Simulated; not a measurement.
**ClH6NSi: a reaction over two bond lengths**

Aim: map the energy of ClH6NSi over two coordinates, and find its wells, ridges and stiffness.

Program: an electronic-structure code. Level of theory: RKS r2SCAN-D4/def2-SVP. These are calculated values, not measurements.

## 1. Reference run: ClH₆NSi, relaxed

Contents of input.yaml:

```yaml
crystal:
  periodic: [false, false, false]
  atoms:
    - { symbol: Si, position_ang: [-0.867729, -0.07416, -0.106115] }
    - { symbol: H, position_ang: [-0.01119, 1.302751, 0.839541] }
    - { symbol: H, position_ang: [-1.133372, -1.236115, -1.035963] }
    - { symbol: H, position_ang: [-1.48675, -0.427316, 1.21079] }
    - { symbol: Cl, position_ang: [-1.759699, 1.460452, -1.224534] }
    - { symbol: H, position_ang: [0.757035, 0.6953, 0.747632] }
    - { symbol: "N", position_ang: [1.225452, -0.3696, 0.069772] }
    - { symbol: H, position_ang: [1.576616, -1.318166, 0.281435] }
    - { symbol: H, position_ang: [1.699637, -0.033046, -0.782458] }
basis:
  gaussian: { orbitals: def2-SVP }
hamiltonian:
  xc: r2scan
  dispersion: d4
output:
  forces: true
relax:
  f_tol: 0.02
  max_steps: 120
  constraints:
    - { distance: [0, 6] }
    - { distance: [1, 5] }
    - { distance: [0, 1] }
    - { distance: [5, 6] }
  escape_saddle: false
```

Started as:

```
$ dft run input.yaml --threads 1 --pin off --max-ram 2560MiB --backend cpu --events-out ev --progress --plain --runs-dir out
```

What it wrote, cut to the lines that bear on the results:

```text
Warning: RAYON_NUM_THREADS=1 ignored (pool sized by the plan → 1); use --threads N
[...]
Functional definition: r2SCAN
[...]
911 factors; their error is unknown
[...]
mean field -21977.05044323 eV, -807.6417072091 hartree, gradient 8.1e-5 eV, S^2 0.000000; 0 other end points of the search recorded, 0 dependent functions left out
[...]
reference -21977.05045199 eV, -807.6417075307 hartree; 22, 22 occupied and 58, 58 virtual orbitals, 911 factors
relax step   1: F+E_penalty+E_count = -21977.09202980 eV  Δ(F+E_penalty+E_count) = +0.000e0 eV  max|allowed force component| = 2.917e-1 eV/Å  Δτ_max = 0.0000 Å  (26 SCF iters, accepted)
[...]
relax step   3: F+E_penalty+E_count = -21977.09856206 eV  Δ(F+E_penalty+E_count) = -4.529e-4 eV  max|allowed force component| = 3.117e-2 eV/Å  Δτ_max = 0.0123 Å  (30 SCF iters, accepted)
[...]
relax step   4: F+E_penalty+E_count = -21977.09878075 eV  Δ(F+E_penalty+E_count) = -2.187e-4 eV  max|allowed force component| = 1.043e-2 eV/Å  Δτ_max = 0.0049 Å  (22 SCF iters, accepted)
  distance Si 0 - N 6 held at 2.121233 Å   reaction = +1.9657e0 eV/Å
  distance H 1 - H 5 held at 0.983674 Å   reaction = -1.1055e-1 eV/Å
  distance Si 0 - H 1 held at 1.877181 Å   reaction = +9.9444e-2 eV/Å
  distance H 5 - N 6 held at 1.346447 Å   reaction = -9.0153e-2 eV/Å
911 factors; their error is unknown
mean field -21977.05714727 eV, -807.6419535777 hartree, gradient 2.1e-5 eV, S^2 0.000000; 1 other end points of the search recorded, 0 dependent functions left out
[...]
reference -21977.05715599 eV, -807.6419538984 hartree; 22, 22 occupied and 58, 58 virtual orbitals, 911 factors
Total energy: -21977.09878948 eV, -807.6434839008 hartree
Atom 0 at    -0.869004    -0.077195    -0.103155 Å, force     1.990373    -0.191011     0.204741 eV/Å
Atom 1 at    -0.015442     1.298916     0.846349 Å, force    -0.128859    -0.003436    -0.028882 eV/Å
Atom 2 at    -1.131388    -1.230618    -1.022678 Å, force    -0.004622    -0.005463    -0.003619 eV/Å
Atom 3 at    -1.487514    -0.421563     1.201702 Å, force    -0.005741    -0.001213     0.005663 eV/Å
Atom 4 at    -1.744206     1.451481    -1.222375 Å, force     0.000648    -0.001902    -0.005218 eV/Å
Atom 5 at     0.751211     0.691125     0.744142 Å, force     0.051807    -0.000761     0.033074 eV/Å
Atom 6 at     1.225439    -0.369206     0.063166 Å, force    -1.904182     0.205037    -0.209358 eV/Å
Atom 7 at     1.574326    -1.309805     0.274311 Å, force    -0.000059    -0.008269     0.010435 eV/Å
Atom 8 at     1.696580    -0.033035    -0.781362 Å, force     0.000635     0.007018    -0.006835 eV/Å
Dipole moment:     0.460184    -0.389249     0.023942 e Å
```

It took 9.7 s on 1 thread of Intel Xeon 6975P-C (Granite Rapids), shared host; peak memory 0.15 GiB.

Along the way:

| step | energy from step 1 (eV) | largest force component (eV/Å) |
| --- | --- | --- |
| 1 | 0.0000 | 0.2917 |
| 2 | -0.0061 | 0.0852 |
| 3 | -0.0065 | 0.0312 |
| 4 | -0.0068 | 0.0104 |

Close pairs (by a distance rule), those that changed most:

| bond | before (Å) | after (Å) | change (Å) |
| --- | --- | --- | --- |
| Si1–H3 | 1.512 | 1.498 | -0.013 |
| Si1–H4 | 1.497 | 1.485 | -0.013 |
| Si1–Cl5 | 2.098 | 2.087 | -0.011 |
| N7–H8 | 1.033 | 1.025 | -0.008 |
| N7–H9 | 1.032 | 1.024 | -0.008 |

## 2. The grid

First coordinate, distance Si1–N7 (bond that forms): 8 values from 1.638 to 2.838 Å. Second coordinate, distance H6–N7 (bond that breaks): 8 values from 0.918 to 2.418 Å.

Relaxed at each point: all other coordinates. Energies count from a guessed transition structure relaxed with its forming and breaking bonds held. Points are written as (first, second).

Of the runs on the grid, 3 are shown in the steps below; the others differ only in the two coordinates.

## 3. The run at (1.743 Å, 0.918 Å)

Contents of input.yaml:

```yaml
crystal:
  periodic: [false, false, false]
  atoms:
    - { symbol: Si, position_ang: [-0.663263, -0.28056, 0.361137] }
    - { symbol: H, position_ang: [-0.209136, -0.365841, 1.823929] }
    - { symbol: H, position_ang: [-0.982191, -1.723655, 0.183871] }
    - { symbol: H, position_ang: [-1.786972, 0.672182, 0.574093] }
    - { symbol: Cl, position_ang: [-0.977467, -0.003812, -1.979856] }
    - { symbol: H, position_ang: [1.556503, 0.429218, 0.552957] }
    - { symbol: "N", position_ang: [0.910133, 0.318931, -0.089513] }
    - { symbol: H, position_ang: [1.320873, -0.256413, -0.833734] }
    - { symbol: H, position_ang: [0.831517, 1.210045, -0.592785] }
basis:
  gaussian: { orbitals: def2-SVP }
hamiltonian:
  xc: r2scan
  dispersion: d4
output:
  forces: true
relax:
  f_tol: 0.015
  max_steps: 60
  escape_saddle: false
  constraints: [{ distance: [0, 6] }, { distance: [5, 6] }]
```

Started as:

```
$ dft run input.yaml --threads 1 --pin off --max-ram 2560MiB --backend cpu --events-out ev --progress --plain --runs-dir out
```

What it wrote:

```text
Warning: RAYON_NUM_THREADS=1 ignored (pool sized by the plan → 1); use --threads N
The last accepted step is kept in <dir> (removed where the run ends without a failure and the disk answers)
Engine: dft, x86_64-unknown-linux-gnu
Functional definition: r2SCAN
  parameter k0 = 0.174
  parameter k1 = 0.065
  parameter a1 = 4.9479
  exchange = r2scan_x(k0 = k0, k1 = k1, a1 = a1)
  correlation = r2scan_c
911 factors; their error is unknown
mean field evaluation 1: about -21973.6271 eV, gradient 4.6e1 eV
mean field evaluation 2: about -21971.2954 eV, gradient 5.7e1 eV
mean field evaluation 4: about -21977.8028 eV, gradient 1.8e0 eV
mean field evaluation 8: about -21977.7488 eV, gradient 3.6e-2 eV
mean field -21977.74879887 eV, -807.6673713052 hartree, gradient 1.3e-5 eV, S^2 0.000000; 0 other end points of the search recorded, 0 dependent functions left out
the calculation of the forces begins
reference -21977.74880737 eV, -807.6673716177 hartree; 22, 22 occupied and 58, 58 virtual orbitals, 911 factors
relax step   1: F+E_penalty+E_count = -21977.78872301 eV  Δ(F+E_penalty+E_count) = +0.000e0 eV  max|allowed force component| = 4.360e-1 eV/Å  Δτ_max = 0.0000 Å  (25 SCF iters, accepted)
  distance Si 0 - N 6 held at 1.743000 Å   reaction = -4.4818e0 eV/Å
  distance H 5 - N 6 held at 0.918001 Å   reaction = -6.5374e0 eV/Å
these checks for a lower state are left out or cut short: starts, cluster_reference, orbital_swaps, neighbouring_geometries, increment
911 factors; their error is unknown
mean field evaluation 16: about -21977.8316 eV, gradient 2.3e0 eV
mean field -21977.78217581 eV, -807.6685978851 hartree, gradient 1.6e-5 eV, S^2 0.000000; 0 other end points of the search recorded, 0 dependent functions left out
the calculation of the forces begins
reference -21977.78218428 eV, -807.6685981964 hartree; 22, 22 occupied and 58, 58 virtual orbitals, 911 factors
relax step   2: F+E_penalty+E_count = -21977.82213693 eV  Δ(F+E_penalty+E_count) = -3.341e-2 eV  max|allowed force component| = 3.740e-1 eV/Å  Δτ_max = 0.0564 Å  (27 SCF iters, accepted)
  distance Si 0 - N 6 held at 1.743000 Å   reaction = -4.1775e0 eV/Å
  distance H 5 - N 6 held at 0.918001 Å   reaction = -6.4521e0 eV/Å
these checks for a lower state are left out or cut short: starts, cluster_reference, orbital_swaps, neighbouring_geometries, increment
911 factors; their error is unknown
mean field -21977.80500620 eV, -807.6694368867 hartree, gradient 1.5e-5 eV, S^2 0.000000; 0 other end points of the search recorded, 0 dependent functions left out
the calculation of the forces begins
reference -21977.80501469 eV, -807.6694371987 hartree; 22, 22 occupied and 58, 58 virtual orbitals, 911 factors
relax step   3: F+E_penalty+E_count = -21977.84486275 eV  Δ(F+E_penalty+E_count) = -2.273e-2 eV  max|allowed force component| = 2.483e-1 eV/Å  Δτ_max = 0.0359 Å  (27 SCF iters, accepted)
  distance Si 0 - N 6 held at 1.743000 Å   reaction = -3.9540e0 eV/Å
  distance H 5 - N 6 held at 0.918001 Å   reaction = -6.5681e0 eV/Å
these checks for a lower state are left out or cut short: starts, cluster_reference, orbital_swaps, neighbouring_geometries, increment
911 factors; their error is unknown
mean field evaluation 32: about -21977.8119 eV, gradient 1.7e-1 eV
mean field -21977.81196008 eV, -807.6696924370 hartree, gradient 1.5e-5 eV, S^2 0.000000; 0 other end points of the search recorded, 0 dependent functions left out
the calculation of the forces begins
reference -21977.81196860 eV, -807.6696927500 hartree; 22, 22 occupied and 58, 58 virtual orbitals, 911 factors
relax step   4: F+E_penalty+E_count = -21977.85178826 eV  Δ(F+E_penalty+E_count) = -6.926e-3 eV  max|allowed force component| = 1.240e-1 eV/Å  Δτ_max = 0.0371 Å  (28 SCF iters, accepted)
  distance Si 0 - N 6 held at 1.743000 Å   reaction = -3.7786e0 eV/Å
  distance H 5 - N 6 held at 0.918001 Å   reaction = -6.5757e0 eV/Å
these checks for a lower state are left out or cut short: starts, cluster_reference, orbital_swaps, neighbouring_geometries, increment
911 factors; their error is unknown
mean field -21977.81160854 eV, -807.6696795179 hartree, gradient 1.4e-5 eV, S^2 0.000000; 0 other end points of the search recorded, 0 dependent functions left out
the calculation of the forces begins
reference -21977.81161705 eV, -807.6696798308 hartree; 22, 22 occupied and 58, 58 virtual orbitals, 911 factors
relax step   5: F+E_penalty+E_count = -21977.85140839 eV  Δ(F+E_penalty+E_count) = +3.799e-4 eV  max|allowed force component| = 1.156e-1 eV/Å  Δτ_max = 0.0254 Å  (29 SCF iters, rejected (line search))
  distance Si 0 - N 6 held at 1.743000 Å   reaction = -3.7269e0 eV/Å
  distance H 5 - N 6 held at 0.918001 Å   reaction = -6.6260e0 eV/Å
these checks for a lower state are left out or cut short: starts, cluster_reference, orbital_swaps, neighbouring_geometries, increment
911 factors; their error is unknown
mean field -21977.81395014 eV, -807.6697655704 hartree, gradient 1.4e-5 eV, S^2 0.000000; 0 other end points of the search recorded, 0 dependent functions left out
the calculation of the forces begins
reference -21977.81395866 eV, -807.6697658834 hartree; 22, 22 occupied and 58, 58 virtual orbitals, 911 factors
relax step   6: F+E_penalty+E_count = -21977.85374762 eV  Δ(F+E_penalty+E_count) = -1.959e-3 eV  max|allowed force component| = 3.377e-2 eV/Å  Δτ_max = 0.0126 Å  (29 SCF iters, accepted)
  distance Si 0 - N 6 held at 1.743000 Å   reaction = -3.7343e0 eV/Å
  distance H 5 - N 6 held at 0.918001 Å   reaction = -6.5862e0 eV/Å
these checks for a lower state are left out or cut short: starts, cluster_reference, orbital_swaps, neighbouring_geometries, increment
911 factors; their error is unknown
mean field -21977.81436075 eV, -807.6697806600 hartree, gradient 1.4e-5 eV, S^2 0.000000; 0 other end points of the search recorded, 0 dependent functions left out
the calculation of the forces begins
reference -21977.81436927 eV, -807.6697809730 hartree; 22, 22 occupied and 58, 58 virtual orbitals, 911 factors
relax step   7: F+E_penalty+E_count = -21977.85413724 eV  Δ(F+E_penalty+E_count) = -3.896e-4 eV  max|allowed force component| = 9.970e-3 eV/Å  Δτ_max = 0.0115 Å  (28 SCF iters, accepted)
  distance Si 0 - N 6 held at 1.743000 Å   reaction = -3.7035e0 eV/Å
  distance H 5 - N 6 held at 0.918001 Å   reaction = -6.5789e0 eV/Å
911 factors; their error is unknown
mean field evaluation 64: about -21977.8764 eV, gradient 3.7e-1 eV
mean field -21977.81436075 eV, -807.6697806600 hartree, gradient 1.4e-5 eV, S^2 0.000000; 1 other end points of the search recorded, 0 dependent functions left out
the calculation of the forces begins
reference -21977.81436927 eV, -807.6697809730 hartree; 22, 22 occupied and 58, 58 virtual orbitals, 911 factors
Total energy: -21977.85414576 eV, -807.6712427321 hartree
Atom 0 at    -0.654826    -0.287244     0.418063 Å, force    -3.306712    -1.278831     1.059986 eV/Å
Atom 1 at    -0.200741    -0.372732     1.883180 Å, force     0.000668     0.000152     0.000857 eV/Å
Atom 2 at    -0.902835    -1.725627     0.151893 Å, force    -0.002338    -0.003653     0.001331 eV/Å
Atom 3 at    -1.726383     0.730357     0.550673 Å, force    -0.004055     0.000906     0.001985 eV/Å
Atom 4 at    -0.918383     0.023020    -2.035107 Å, force     0.009970     0.001833     0.007997 eV/Å
Atom 5 at     1.538123     0.418882     0.571040 Å, force     4.556807     0.741492     4.685968 eV/Å
Atom 6 at     0.902126     0.315320    -0.082801 Å, force    -1.247703     0.539395    -5.753159 eV/Å
Atom 7 at     1.227703    -0.290778    -0.851554 Å, force    -0.003985     0.001305    -0.002474 eV/Å
Atom 8 at     0.735213     1.188898    -0.605288 Å, force    -0.002652    -0.002598    -0.002491 eV/Å
Dipole moment:     1.106260     0.280068     0.559309 e Å
```

Run time: 16 s. Hardware: 1 thread of Intel Xeon 6975P-C (Granite Rapids), shared host; peak memory 0.15 GiB.

Step by step:

| step | energy from step 1 (eV) | largest force component (eV/Å) |
| --- | --- | --- |
| 1 | 0.0000 | 0.4360 |
| 2 | -0.0334 | 0.3740 |
| 3 | -0.0561 | 0.2483 |
| 4 | -0.0631 | 0.1240 |
| 5 | -0.0627 | 0.1156 |
| 6 | -0.0650 | 0.0338 |
| 7 | -0.0654 | 0.0100 |

Distances of close pairs at the start and the end, largest changes first:

| bond | before (Å) | after (Å) | change (Å) |
| --- | --- | --- | --- |
| Si1–Cl5 | 2.378 | 2.487 | +0.109 |
| N7–H8 | 1.026 | 1.032 | +0.005 |
| N7–H9 | 1.026 | 1.032 | +0.005 |
| Si1–H4 | 1.489 | 1.484 | -0.005 |
| Si1–H3 | 1.489 | 1.484 | -0.005 |
| Si1–H2 | 1.534 | 1.536 | +0.002 |
| H6–N7 | 0.918 | 0.918 | +0.000 |
| Si1–N7 | 1.743 | 1.743 | +0.000 |

That is −0.76 eV from the zero.

## 4. Grid point (1.743 Å, 2.418 Å)

Contents of input.yaml:

```yaml
crystal:
  periodic: [false, false, false]
  atoms:
    - { symbol: Si, position_ang: [-1.137698, -0.291834, -0.541714] }
    - { symbol: H, position_ang: [1.917078, 0.255989, 2.360503] }
    - { symbol: H, position_ang: [-1.227674, -1.719965, -0.148682] }
    - { symbol: H, position_ang: [-2.010849, 0.624352, 0.233102] }
    - { symbol: Cl, position_ang: [-1.679101, -0.144972, -2.554117] }
    - { symbol: H, position_ang: [1.543333, 0.212294, 1.862166] }
    - { symbol: "N", position_ang: [0.51298, 0.224374, -0.325287] }
    - { symbol: H, position_ang: [1.303878, -0.367038, -0.571129] }
    - { symbol: H, position_ang: [0.778051, 1.206898, -0.314742] }
basis:
  gaussian: { orbitals: def2-SVP }
hamiltonian:
  xc: r2scan
  dispersion: d4
output:
  forces: true
relax:
  f_tol: 0.015
  max_steps: 60
  escape_saddle: false
  constraints: [{ distance: [0, 6] }, { distance: [5, 6] }]
```

Started as:

```
$ dft run input.yaml --threads 1 --pin off --max-ram 2560MiB --backend cpu --events-out ev --progress --plain --runs-dir out
```

What it wrote, cut to the lines that bear on the results:

```text
Warning: RAYON_NUM_THREADS=1 ignored (pool sized by the plan → 1); use --threads N
[...]
Functional definition: r2SCAN
[...]
911 factors; their error is unknown
[...]
mean field -21978.82518190 eV, -807.7069276522 hartree, gradient 3.1e-5 eV, S^2 0.000000; 0 other end points of the search recorded, 0 dependent functions left out
[...]
reference -21978.82519143 eV, -807.7069280023 hartree; 22, 22 occupied and 58, 58 virtual orbitals, 911 factors
relax step   1: F+E_penalty+E_count = -21978.86225806 eV  Δ(F+E_penalty+E_count) = +0.000e0 eV  max|allowed force component| = 6.127e0 eV/Å  Δτ_max = 0.0000 Å  (25 SCF iters, accepted)
[...]
relax step   5: F+E_penalty+E_count = -21979.34750966 eV  Δ(F+E_penalty+E_count) = -7.100e-4 eV  max|allowed force component| = 7.748e-2 eV/Å  Δτ_max = 0.0246 Å  (28 SCF iters, accepted)
[...]
Total energy: -21979.34820377 eV, -807.7261483512 hartree
Atom 0 at    -1.120092    -0.281371    -0.569832 Å, force     0.538680     0.164837     0.092859 eV/Å
Atom 1 at     1.980835     0.249916     2.528502 Å, force    -0.001182    -0.000403     0.000057 eV/Å
Atom 2 at    -1.229904    -1.706405    -0.170342 Å, force     0.000071    -0.000957    -0.000224 eV/Å
Atom 3 at    -2.006760     0.618963     0.208364 Å, force    -0.000524     0.000831     0.000073 eV/Å
Atom 4 at    -1.749893    -0.167811    -2.559064 Å, force    -0.002444    -0.000413    -0.002480 eV/Å
Atom 5 at     1.557320     0.211658     1.894791 Å, force     0.039621    -0.000500     0.084327 eV/Å
Atom 6 at     0.525020     0.222938    -0.291748 Å, force    -0.581218    -0.166711    -0.168514 eV/Å
Atom 7 at     1.282657    -0.354906    -0.647489 Å, force     0.004356    -0.000900    -0.003465 eV/Å
Atom 8 at     0.760814     1.207114    -0.393082 Å, force     0.002640     0.004216    -0.002633 eV/Å
Dipole moment:     0.287341     0.082124     0.085197 e Å
```

It took 13 s on 1 thread of Intel Xeon 6975P-C (Granite Rapids), shared host; peak memory 0.15 GiB.

That is −2.25 eV from the zero.

(Part 1 of 2 ends here.)
